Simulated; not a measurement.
Job for the program: U-CCSD(T)/6-31G on LiF, a point of a bond scan (R = 2.108 Å).

Input:
```yaml
crystal:
  periodic: [false, false, false]
  atoms:
    - {symbol: Li, position_ang: [-0.00000000, -0.00000000, -1.17123669]}
    - {symbol: F, position_ang: [0.00000000, 0.00000000, 0.93698935]}
basis:
  gaussian:
    orbitals: 6-31G
correlation: {method: ccsd_t, electrons: outside_noble_gas}
scf: {omitted_lower_state_checks: [cluster_reference]}
magnetization: {spin_polarized: true, initial_magnetization: 0}
```

**Question.** Predict the final total energy.

**Answer.** -107.0174 hartree (reference determinant -106.8774, T1 diagnostic 0.030).
